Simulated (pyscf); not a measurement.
Optimised with ωB97X-D3(BJ)/def2-SVP in PySCF.

Question: Estimate the classical barrier height and the reaction energy of O=Nb(OH)(SH)–Cl (SMILES [O]=[Nb]([OH])([SH])[Cl]) -> O=Nb(=O)–Cl (SMILES [O]=[Nb](=[O])[Cl]) + H₂S (SMILES S) at ωB97M-D3(BJ)/def2-TZVP. The step runs on the singlet surface, breaks Nb–S, H–O and forms H–S; take the reactant's lowest minimum found as zero.

Answer: ΔE‡ = 1.99 eV, ΔE = +2.77 eV. Zero-point energy shifts the barrier by -0.12 eV. It is an elimination, with an imaginary mode of 1239i cm⁻¹. On the product side the descent ends in an adduct with a Nb–S contact, 1.58 eV under the separated species and 0.53 eV under the saddle at ωB97X-D3(BJ)/def2-TZVP. At ωB97M-D3(BJ) the saddle lies under the separated products, which points to a path from their complex (located at ωB97X-D3(BJ) alone), and parting the products costs more than the saddle. What is counted as broken (Nb–S) persists as a longer contact in the product adduct; parting that adduct is a step of its own. At the saddle there is also a short H–Nb contact that neither side keeps. This is the saddle that the search found; another between the same sides may lie lower. Elements past Kr carry the def2 core potentials, without spin-orbit coupling.
